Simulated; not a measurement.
Wall time of one geometry of butane (C4H10) on 8 threads on AMD EPYC 9R45. Gaussian bases, the program's default integral fits, an otherwise idle machine; small jobs can leave threads idle. Runs that failed, didn't converge or took under half a second are not listed.

```csv
level/basis,basis functions,asked for,time
CCSD(T)/cc-pVDZ,106,energy,0.52 s
r2SCAN/def2-TZVPD,238,energy and forces,0.60 s
PBE0/def2-TZVPD,238,energy and forces,0.61 s
RPA@PBE/cc-pVTZ,260,energy,0.75 s
wB97M-V/def2-TZVPD,238,energy and forces,1.4 s
CCSD(T)/cc-pVTZ,260,energy,4.0 s
```
